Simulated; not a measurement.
System: hcp Os. Method: HSE06 (plane waves, PAW).

Run with plane-wave cutoff 500 eV, 2×2×3 k mesh (along the axes of the cell as run), Fermi–Dirac smearing 0.1 eV, cell of 64 sites, scalar-relativistic PAW data made under PBE.

**Question.** Predict the vacancy formation energy and vacancy formation energy before relaxation.

**Answer.** 
- vacancy formation energy: 3.83 eV
- vacancy formation energy before relaxation: 3.90 eV

Note: the k mesh is coarse; hybrids on metals are sensitive to the k mesh and can open a false gap; energies are extrapolated to zero smearing, and mesh and cell size move such values by some hundredths of an eV or more.

Spin–orbit coupling is not included.

The computed numbers hold no vibrational or temperature effects.

The program is a first-principles code.
